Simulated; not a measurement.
**Pulling the pair apart**

The pair of OH⁻ (SMILES [OH-], atoms 1–2) and CO2 (SMILES O=C=O, atoms 3–5), both closed shells, in one local arrangement (a lower one may exist), relaxed at PBE0-D4/def2-TZVPD:

O1  (0.227, 0.311, -0.963)
H2  (-0.359, -0.354, -1.337)
O3  (-0.704, -0.855, 0.710)
C4  (0.082, 0.075, 0.439)
O5  (0.753, 0.823, 1.150)
(Å)

CO2 is shifted rigidly along the line between the mean atom positions of the two fragments (negative: closer). Counterpoise interaction energies in kJ/mol. Basis: def2-TZVPPD; cores frozen in the correlated methods. B3LYP uses VWN-RPA correlation.

| shift (Å) | wB97M-V | B3LYP-D4 | PBE-D4 |
| --- | --- | --- | --- |
| -0.14 | -385.5 | -361.4 | -331.9 |
| -0.07 | -412.7 | -390.1 | -363.2 |
| 0.00 | -420.9 | -400.1 | -376.1 |
| 0.07 | -416.6 | -398.1 | -377.0 |
| 0.17 | -398.3 | -383.5 | -366.5 |
| 0.36 | -348.1 | -341.0 | -330.9 |
| 0.71 | -250.0 | -255.7 | -255.4 |
| 1.43 | -124.1 | -143.7 | -155.0 |

(1) What does CCSD(T) give at these shifts? (To be estimated.)

The T1 diagnostic stays at or below 0.030.

## Answers

(1) The calculation gives: -338.7, -368.7, -379.3, -377.2, -361.6, -316.4, -226.4, -109.1 kJ/mol. For zero shift, CCSD(T) at an estimated basis limit (MP2 extrapolated from triple and quadruple zeta, plus CCSD(T) − MP2 in triple zeta) gives -398.3 kJ/mol. These are counterpoise interaction energies, counted from the two frozen fragments.

For scale, one of the runs: CCSD(T)/def2-TZVPPD, 174 basis functions, launched by `dft run in.yaml --threads 2 --pin off --events-out ev --progress --plain --max-ram 5222MiB`. Hardware: 2 CPU threads of an Arm Neoverse V1, shared host. Wall time 21 s; peak host memory 1.2 GiB.
